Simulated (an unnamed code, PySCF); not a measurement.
Wanted: the gas-phase enthalpy of formation of O=C[C@@H]1C[C@H]1F at 298 K. Reaction (SMILES): O=C[C@@H]1C[C@H]1F + 6 C (CH4) → C=O (CH2O) [formaldehyde] + 4 CC (C2H6) + CF (CH3F) [fluoromethane]; bond separation energy.

Geometries: B3LYP-D3(BJ)/def2-TZVP minima from the unnamed code, one conformer each, not searched for the lowest. Valence correlation only, unless marked. UHF or UKS for open shells. No spin-orbit coupling. No relativistic terms. CBS marks a two-point X^-3 extrapolation of the correlation energy; Hartree-Fock from the larger set. The bracket is a focal-point correction in the basis named. Thermal terms are rigid-rotor harmonic-oscillator values from B3LYP-D3(BJ) frequencies (unnamed code or PySCF) at 298.15 K and 1 atm. 1 Eh = 627.5095 kcal/mol. PBE is always shown; the other two functionals were drawn at random. The atomisation route leaves out scalar relativity and anharmonic zero-point terms, the atoms' spin-orbit terms, and in the frozen-core level the core correlation. Atomic data: G2/97 table in ASE.

Tabulated enthalpies of formation of the partners: C (CH4) -17.8 kcal/mol, ATcT 1.112; C=O (CH2O) -26.1 kcal/mol, ATcT 1.112; CC (C2H6) -20.0 kcal/mol, ATcT 1.112; CF (CH3F) -56.5 kcal/mol, ATcT 1.112.

```csv
level,computed ΔH of the reaction (kcal/mol),ΔHf by atomisation and measured atoms (kcal/mol)
PBE/def2-TZVPD (unnamed code),4.4,-97.0
B3LYP-D3(BJ)/def2-TZVPD (unnamed code + dftd3),1.3,-56.7
PBE0-D4/def2-TZVPD (unnamed code + dftd4),1.5,-70.7
"RI-MP2/CBS(cc-pVTZ,cc-pVQZ)+[CCSD(T)-MP2]/cc-pVTZ (unnamed code)",0.1,-55.7
```

Task: Derive ΔHf from the reaction at each level, and compare how far the levels part by the two routes.

Result: 
The partners sum to -55.8 kcal/mol (products minus other reactants), so ΔHf = (-55.8 - ΔH):
- PBE/def2-TZVPD: -60.2
- B3LYP-D3(BJ)/def2-TZVPD: -57.1
- PBE0-D4/def2-TZVPD: -57.3
- RI-MP2/CBS(cc-pVTZ,cc-pVQZ)+[CCSD(T)-MP2]/cc-pVTZ: -55.9
All levels span 4.3 kcal/mol by the reaction and 41.3 by atomisation; without PBE they span 1.4 and 15.0. The target has no sound value in the tables used.
